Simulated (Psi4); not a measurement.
Here is a job for Psi4.
```
memory 2 GB

molecule mol {
-2 2
  C     0.115006    0.052011   -0.053020
  O     0.262587    1.216662   -0.495616
  O    -1.208255   -0.243273    0.453609
  H    -1.686173    0.584178    0.317914
  C     0.980943   -0.979983    0.033437
  H     0.680039   -1.927420    0.448958
  H     1.995774   -0.876036   -0.313310
}

set basis sto-3g
set reference uhf

energy('mp2')
print_variables()
```

### Question
What does this run give for the SCF-reference <S^2>, total energy, nuclear repulsion energy, MP2 correlation energy, number of basis functions?

### Answer

```json
{
  "SCF-reference <S^2>": "0.755",
  "total_energy": "-447.004502 Ry",
  "nuclear_repulsion_energy": "112.5199 Eh",
  "MP2 correlation energy": "-0.1264 Eh",
  "number_of_basis_functions": "23"
}
```

A gas-phase anion may not be bound at this level; its values then depend on the basis.

These values belong to the state on which the SCF converged, which isn't shown to be the lowest.
